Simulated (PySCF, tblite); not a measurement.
**C₄H₄NS radical: geometry, infrared bands and EPR parameters**

What infrared bands and EPR parameters should C₄H₄NS radical (`[CH2][C@]1(C#N)CS1`) show?

Programs: tblite 0.8.0 and PySCF 2.14.0, with density-fitted response routines of our own. Each step states its level of theory. These are calculated values for one molecule in the gas phase, unless marked as measured. Atoms are numbered from 0 throughout.

### 1 The starting structure

10 atoms, charge 0, multiplicity 2; geometry from: force field or distance geometry start.

Bonds of the start (Å): C0–C1 1.50, C1–C2 1.47, C2–N3 1.15, C1–C4 1.53, C4–S5 1.82, S5–C1 1.82, C0–H6 1.11, C0–H7 1.11, C4–H8 1.10, C4–H9 1.12.

### 2 Optimising the geometry with GFN2-xTB

What the job is given:

```
{"job": {"kind": "relax", "xc": "GFN2-xTB", "basis": "xTB"}, "charge": 0, "multiplicity": 2}
C     -0.944100     1.214700    -0.182400
C     -0.184700    -0.065400    -0.358300
C     -0.862400    -1.356300    -0.204400
N     -1.424700    -2.349600    -0.103000
C      1.216600    -0.109200     0.260400
S      1.184200    -0.076600    -1.558400
H     -0.307300     2.067500     0.126400
H     -1.778200     1.025000     0.519900
H      1.585500     0.761800     0.818800
H      1.524000    -1.107300     0.658400
```

Launch:

```bash
$ OMP_NUM_THREADS=1 python probes_run.py task.json out
```

The driver reads the jobs from task.json and runs them one after another.

Output:

```text
step      E/eV     max force
  0    -451.90302    2.516
  1    -452.06657    1.782
  2    -452.16445    5.736
  3    -452.23746    4.154
  4    -452.33639    1.098
  5    -452.37470    0.624
  6    -452.43305    1.333
  7    -452.47030    1.011
  8    -452.50315    0.707
  9    -452.55450    1.116
 10    -452.60527    1.707
 11    -452.69755    2.422
 12    -452.78522    2.523
 13    -452.85256    2.006
 14    -452.84662    3.921
 15    -452.97004    0.674
 16    -452.99629    0.540
 17    -453.02576    0.663
 18    -453.04554    0.539
 19    -453.07174    0.472
 20    -453.09455    0.687
 21    -453.11350    0.781
 22    -453.13073    0.690
 23    -453.14662    0.385
 24    -453.16145    0.424
 25    -453.17133    0.362
 26    -453.17715    0.192
 27    -453.18051    0.132
 28    -453.18265    0.126
 29    -453.18380    0.094
 30    -453.18443    0.072
 31    -453.18478    0.062
 32    -453.18502    0.047
 33    -453.18529    0.050
 34    -453.18556    0.050
 35    -453.18582    0.045
 36    -453.18609    0.045
 37    -453.18638    0.046
 38    -453.18666    0.055
 39    -453.18683    0.043
 40    -453.18691    0.024
 41    -453.18696    0.021
 42    -453.18701    0.036
 43    -453.18705    0.036
 44    -453.18709    0.021
 45    -453.18711    0.013
 46    -453.18713    0.023
 47    -453.18716    0.039
 48    -453.18720    0.041
 49    -453.18724    0.025
 50    -453.18728    0.016
 51    -453.18731    0.033
 52    -453.18735    0.046
 53    -453.18739    0.039
 54    -453.18742    0.016
 55    -453.18743    0.011
 56    -453.18744    0.026
 57    -453.18746    0.039
 58    -453.18750    0.044
 59    -453.18754    0.037
 60    -453.18759    0.020
 61    -453.18765    0.036
 62    -453.18775    0.071
 63    -453.18791    0.097
 64    -453.18811    0.090
 65    -453.18825    0.046
 66    -453.18834    0.037
 67    -453.18842    0.064
 68    -453.18850    0.067
 69    -453.18856    0.037
 70    -453.18858    0.009
```

Relaxation path: (not every step is listed)

| step | energy from step 0 (eV) | largest force (eV/Å) |
| --- | --- | --- |
| 0 | 0.0000 | 2.5165 |
| 1 | -0.1635 | 1.7822 |
| 2 | -0.2614 | 5.7365 |
| 3 | -0.3344 | 4.1541 |
| 4 | -0.4334 | 1.0976 |
| 5 | -0.4717 | 0.6235 |
| 6 | -0.5300 | 1.3330 |
| 7 | -0.5673 | 1.0112 |
| 8 | -0.6001 | 0.7069 |
| 13 | -0.9495 | 2.0065 |
| 18 | -1.1425 | 0.5392 |
| 23 | -1.2436 | 0.3850 |
| 28 | -1.2796 | 0.1264 |
| 33 | -1.2823 | 0.0497 |
| 38 | -1.2836 | 0.0548 |
| 43 | -1.2840 | 0.0356 |
| 48 | -1.2842 | 0.0406 |
| 53 | -1.2844 | 0.0392 |
| 58 | -1.2845 | 0.0442 |
| 63 | -1.2849 | 0.0972 |
| 65 | -1.2852 | 0.0462 |
| 66 | -1.2853 | 0.0370 |
| 67 | -1.2854 | 0.0639 |
| 68 | -1.2855 | 0.0665 |
| 69 | -1.2855 | 0.0371 |
| 70 | -1.2856 | 0.0087 |

Distances of close pairs at the start and the end, largest changes first:

| bond | before (Å) | after (Å) | change (Å) |
| --- | --- | --- | --- |
| C1–S5 | 1.821 | 2.720 | +0.900 |
| C0–C1 | 1.499 | 1.332 | -0.167 |
| C1–C2 | 1.466 | 1.418 | -0.048 |
| C1–C4 | 1.532 | 1.500 | -0.033 |
| C0–H6 | 1.108 | 1.077 | -0.031 |
| C0–H7 | 1.107 | 1.077 | -0.030 |
| C4–H9 | 1.118 | 1.092 | -0.026 |
| C4–S5 | 1.819 | 1.812 | -0.008 |

The final coordinates are the input of the step that follows.

### 3 Harmonic vibrations with GFN2-xTB

What the job is given:

```
{"job": {"kind": "ir", "xc": "GFN2-xTB", "basis": "xTB"}, "charge": 0, "multiplicity": 2}
C     -0.965643     1.089482     0.197905
C     -0.288162    -0.050568     0.077574
C     -0.967597    -1.286452    -0.067201
N     -1.503543    -2.293590    -0.169521
C      1.209535    -0.126397     0.049098
S      1.796038    -0.218526    -1.662451
H     -0.456740     2.032697     0.305321
H     -2.042074     1.109770     0.191564
H      1.650454     0.766394     0.494712
H      1.576614    -1.018155     0.560473
```

Output:

```text
mode    cm-1     km/mol
  1      42.0      3.35
  2     137.1      0.29
  3     188.5      7.53
  4     300.4      7.36
  5     353.3      1.36
  6     549.8      5.36
  7     590.3      8.85
  8     693.9      3.39
  9     743.7      4.05
 10     798.3      3.84
 11     850.8      2.94
 12     906.1     25.35
 13     951.1      3.12
 14    1078.2      2.00
 15    1184.0      0.84
 16    1253.2      8.40
 17    1386.1      2.90
 18    1406.1      4.43
 19    1659.5      8.71
 20    2378.2    116.34
 21    2967.4      1.09
 22    2973.1      2.77
 23    3107.4      2.27
 24    3139.7     10.60
```

The strongest bands and the atoms that carry them (share of the mass-weighted mode):

| cm⁻¹ | km/mol | atoms |
| --- | --- | --- |
| 188 | 7.5 | N3 27 %, C4 17 %, C0 14 %, C1 14 % |
| 300 | 7.4 | C2 44 %, N3 18 %, C1 16 % |
| 590 | 8.8 | C1 37 %, C2 28 % |
| 906 | 25.4 | H6 39 %, H7 37 %, C0 23 % |
| 1253 | 8.4 | C1 61 %, H8 11 % |
| 1660 | 8.7 | C1 53 %, C0 41 % |
| 2378 | 116.3 | C2 60 %, N3 39 % |
| 3140 | 10.6 | H7 57 %, H6 33 % |

The optimised geometry no longer has the bonds of the starting formula, so what follows describes that rearranged structure.

### 4 g tensor and hyperfine couplings: B3LYP/pcH-1

Settings changed since step 3:

```diff
@@ -1,2 +1,2 @@
-{"job": {"kind": "ir", "xc": "GFN2-xTB", "basis": "xTB"}, "charge": 0, "multiplicity": 2}
+{"job": {"kind": "epr", "basis": "pcH-1"}, "charge": 0, "multiplicity": 2}
 C     -0.965643     1.089482     0.197905
```

Method: UKS B3LYP, pcH-1 on C H N S, non-relativistic, mean-field spin-orbit, GIAO.

Output:

```text
UKS, coarse grid
  cycle   1  E = -607.66364584  |g| = 3.25e-01
  cycle   2  E = -607.50776270  |g| = 6.81e-01
  cycle   3  E = -607.70947946  |g| = 9.37e-02
  cycle   4  E = -607.71306038  |g| = 3.43e-02
  cycle   5  E = -607.71357439  |g| = 1.41e-02
  cycle   6  E = -607.71368435  |g| = 4.11e-03
  cycle   7  E = -607.71369180  |g| = 1.79e-03
  cycle   8  E = -607.71369484  |g| = 4.46e-04
UKS, final grid
  cycle   1  E = -607.71369483  |g| = 5.04e-04
  cycle   2  E = -607.71369501  |g| = 7.63e-04
  cycle   3  E = -607.71369539  |g| = 1.88e-04
  cycle   4  E = -607.71369557  |g| = 1.65e-04
  cycle   5  E = -607.71369609  |g| = 1.52e-04
  cycle   6  E = -607.71369655  |g| = 1.46e-04
  cycle   7  E = -607.71369698  |g| = 1.32e-04
  cycle   8  E = -607.71369832  |g| = 8.99e-05
  cycle   9  E = -607.71369896  |g| = 6.68e-05
  cycle  10  E = -607.71369924  |g| = 4.22e-05
  cycle  11  E = -607.71369934  |g| = 2.49e-05
  cycle  12  E = -607.71369935  |g| = 1.98e-05
E = -607.71369935 Eh   <S^2> = 0.7528 (exact 0.7500)
g shifts (ppm)      1          2          3
  rmc          -222       -222       -222
  gc            -16         49         35
  oz_so          66      16511     500914
  total        -171      16341     500730
hyperfine (MHz)  atom isotope    a_iso     a_fc   dipolar eigenvalues
    0   13C      -0.59      -0.59     -0.62     -0.18      0.80
    1   13C       5.33       5.33     -1.93     -1.62      3.55
    2   13C      -1.18      -1.18     -0.60     -0.30      0.90
    3   14N       0.12       0.12     -0.33     -0.19      0.52
    4   13C     -15.61     -15.61     -3.02     -1.59      4.60
    5   33S      14.79      14.79    -89.89    -88.55    178.44
    6    1H       0.43       0.43     -1.68     -1.39      3.07
    7    1H       1.40       1.40     -1.02     -0.75      1.77
    8    1H      39.94      39.94     -4.42     -3.05      7.47
    9    1H      88.59      88.59     -5.81     -1.89      7.70
```

Run time: 18 s. Hardware: 1 thread of AMD EPYC 9R45, shared host; peak memory 0.69 GiB.

Principal g values 2.00215, 2.01866, 2.50305; g(iso) = 2.17462, against 2.00232 for a free electron. They are not to be trusted: the run shows nearly degenerate orbitals, where second-order g theory doesn't apply.

Hyperfine couplings, nucleus by nucleus at this fixed geometry (no averaging over rotations):

| nuclei | isotope | a(iso) (MHz) | a(iso) (G, at g = 2.0023) | largest dipolar term (MHz) |
| --- | --- | --- | --- | --- |
| H9 | 1H | 88.6 | 31.6 | 7.7 |
| H8 | 1H | 39.9 | 14.3 | 7.5 |
| C4 | 13C | -15.6 | -5.6 | 4.6 |
| S5 | 33S | 14.8 | 5.3 | 178.4 |
| C1 | 13C | 5.3 | 1.9 | 3.5 |
| H7 | 1H | 1.4 | 0.5 | 1.8 |
| C2 | 13C | -1.2 | -0.4 | 0.9 |
| C0 | 13C | -0.6 | -0.2 | 0.8 |
| H6 | 1H | 0.4 | 0.2 | 3.1 |
| N3 | 14N | 0.1 | 0.0 | 0.5 |

Mulliken spin populations:

| atom | value (e) |
| --- | --- |
| C0 | 0.00 |
| C1 | 0.01 |
| C2 | 0.00 |
| N3 | 0.01 |
| C4 | -0.04 |
| S5 | 0.98 |
| H6 | 0.00 |
| H7 | 0.00 |
| H8 | 0.01 |
| H9 | 0.03 |

The fields below are evaluated on a grid from the run's orbitals.

ELF in a plane through or near 7 of the atoms.

Ten even steps from ' ' (0.00) to '@' (1.00):
```
                                                        
                    ..                                  
                --++**++==::                            
            ..==%%@@@@@@%%**--                          
            --**%%@@%%##%%**==::                        
            --++####--==****++::                        
            ::--**##%%##**##**::                        
              ::++****====++++    ....                  
                ..--++%%%%%%++..::====--                
          ..::..    ..++::::++%%++==**++::........      
        ##@@@@@@@@**++%%##::**%%--::==++::..::::..      
        %%@@@@@@@@****::**--..--**%%##++..  ....        
        ++%%@@@@%%**==####--  ..**%%%%++                
          ......--##@@@@@@%%::  ..++==::                
                ::##@@@@@@@@==                          
                ..==%%@@@@**..                          
                                                        
                                                        
                                                        
                                                        
```
The map spans 9.6 Å across and 10.3 Å up, centred on the molecule. Atoms in the plane (x, y in Å): C0 (-1.2, -0.9), C1 (-0.3, 0.1), C2 (-0.7, 1.4), N3 (-1.1, 2.5), C4 (1.2, -0.1), H6 (-0.8, -1.9), H7 (-2.2, -0.7).

On the surface of density 0.002 e/bohr³ the electrostatic potential runs from -1.72 V near N3 to 1.55 V near H6.

The spin density lies nearest to S5 89 %.

### 5 Results

```
                                                                  quantity                                            value
                                 strongest single infrared mode (GFN2-xTB)                            2378 cm⁻¹, 116 km/mol
                                              zero-point energy (GFN2-xTB)                                    42.4 kcal/mol
                                                            g(iso) (B3LYP)                                          2.17462
                                                                      ⟨S²⟩                               0.753 (exact 0.75)
                                                            largest a(iso)                               1H on H9, 88.6 MHz
potential on the surface of density 0.002 e/bohr³, 1st and 99th percentile                               -1.72 V and 1.55 V
                                             property runs in this session  1, of which 0 failed and 1 gave unsound results
```

**Reading.** Over 70 steps the energy fell by 1.286 eV; of the close pairs, C1–S5 changed most, 1.821 to 2.720 Å. The frame itself reshapes: C1···S5 goes from 1.82 to 2.72 Å. No mode is imaginary among the 24: a minimum at this level. The strongest single mode, at 2378 cm⁻¹, moves mainly C2 and N3. Unscaled tight-binding wavenumbers are off by several per cent, some by more. Its intensities can rank the bands wrongly. The structure rearranged or came apart on optimisation; the results belong to the end geometry, not to the formula as drawn. Most of the unpaired spin sits on S5 (0.98 e). The isotropic g lies 172.3 ppt above the free-electron value. These values are not to be trusted: the run shows nearly degenerate orbitals, where second-order g theory doesn't apply. The conformer search found further structures of the same energy, which may be mirror or relabelled copies of this one.
